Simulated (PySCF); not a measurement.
Compound: C4H2N2.
Numbering: `[H]/[N:6]=[CH:5]/[C:4]#[C:3][C:2]#[N:1]` (hydrogens: H7 on C5; H8 on N6)

Level of theory: PBE0-D3(BJ)/def2-SVP geometry optimisation, gas phase in PySCF.

Problem. What internal coordinates does the optimisation give?

Solution. 
```json
{"bond": "N1≡C2", "length (Å)": "1.163"}
{"bond": "C2–C3", "length (Å)": "1.373"}
{"bond": "C3≡C4", "length (Å)": "1.218"}
{"bond": "C4–C5", "length (Å)": "1.434"}
{"bond": "C5=N6", "length (Å)": "1.272"}
{"bond": "C5–H7", "length (Å)": "1.106"}
{"bond": "N6–H8", "length (Å)": "1.024"}
```

A selection of angles:
```json
{"angle": "N1–C2–C3", "degrees": "179.8"}
{"angle": "C2–C3–C4", "degrees": "179.5"}
{"angle": "C3–C4–C5", "degrees": "176.8"}
{"angle": "C4–C5–N6", "degrees": "121.3"}
{"angle": "C4–C5–H7", "degrees": "114.1"}
{"angle": "N6–C5–H7", "degrees": "124.5"}
{"angle": "C5–N6–H8", "degrees": "109.8"}
```

Dihedral angles: H8–N6–C5–C4 180° (antiperiplanar).

N6 (imine nitrogen) is bent (angle 109.8°). The 2 C–N bonds span 1.163 Å (N1≡C2, drawn triple) to 1.272 Å (C5=N6, drawn double), a spread of 0.109 Å. The C–C distances run from 1.218 Å (C3≡C4, drawn triple) to 1.434 Å (C4–C5, drawn single), a spread of 0.216 Å. The 6 heavy atoms lie in one plane (0.001 Å rms).

Point group: Cs (tolerance 0.08 Å). No PBE0-D3(BJ)/def2-SVP frequencies stand behind this structure, so it isn't proved a minimum.

Run time: the PBE0-D3(BJ)/def2-SVP geometry optimisation behind this (8 atoms in its input) took 12 s on one thread (processor not recorded).
